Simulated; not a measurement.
Species: chlorine atom, Cl, charge 0, multiplicity 2.

Property: ionisation energy (to the triplet state of charge +1; each state is the SCF solution reached for its spin), in eV. Valence correlation only, unless marked. Open shells are spin-unrestricted. No spin-orbit coupling. No relativistic terms. CBS(X,Y): correlation extrapolated as X^-3; Hartree-Fock from the larger set. The bracket is a focal-point correction in the basis named.

Measured: 12.97 eV (NIST ASD by pymatgen's periodic table); it holds spin-orbit and relativistic effects, which these rows lack, and core correlation, which the frozen-core levels lack.

| level | program | ionisation energy (eV) | error against measurement |
|---|---|---|---|
| HF/aug-cc-pVDZ | unnamed code | 11.83 | -1.14 |
| SVWN5/def2-TZVPD | unnamed code | 13.21 | 0.24 |
| r2SCAN/def2-TZVPD | unnamed code | 13.01 | 0.04 |
| B2PLYP/def2-TZVPD | unnamed code | 12.89 | -0.08 |
| MP2/aug-cc-pV(D+d)Z | unnamed code | 12.61 | -0.36 |
| RI-MP2/aug-cc-pV(T+d)Z | unnamed code | 12.77 | -0.20 |
| RI-MP2/aug-cc-pVTZ | unnamed code | 12.77 | -0.20 |
| RI-MP2/aug-cc-pVQZ | unnamed code | 12.86 | -0.11 |
| RI-MP2/def2-TZVPPD | unnamed code | 12.73 | -0.24 |
| SCS-MP2/def2-SVPD | unnamed code | 12.64 | -0.33 |
| SCS-MP2/aug-cc-pV(T+d)Z | unnamed code | 12.77 | -0.20 |
| SCS-MP2/aug-cc-pVTZ | unnamed code | 12.76 | -0.21 |
| SCS-MP2/aug-cc-pV(Q+d)Z | unnamed code | 12.89 | -0.08 |
| SCS-MP2/aug-cc-pVQZ | unnamed code | 12.88 | -0.09 |
| CCSD/def2-SVPD | unnamed code | 12.60 | -0.37 |
| CCSD/aug-cc-pVTZ | unnamed code | 12.73 | -0.24 |
| CCSD/aug-cc-pVQZ | unnamed code | 12.84 | -0.13 |
| CCSD(T)/aug-cc-pV(Q+d)Z | unnamed code | 12.89 | -0.08 |
| RI-MP2/CBS(aug-cc-pV(T+d)Z,aug-cc-pV(Q+d)Z)+[CCSD(T)-MP2]/aug-cc-pV(Q+d)Z | unnamed code | 12.97 | 0.00 |
| CCSD(T)/CBS(def2-TZVPPD,def2-QZVPPD) | unnamed code | 12.98 | 0.01 |
| CCSD(T)/CBS(aug-cc-pV(T+d)Z,aug-cc-pV(Q+d)Z) | unnamed code | 12.99 | 0.02 |

The program is an electronic-structure code.
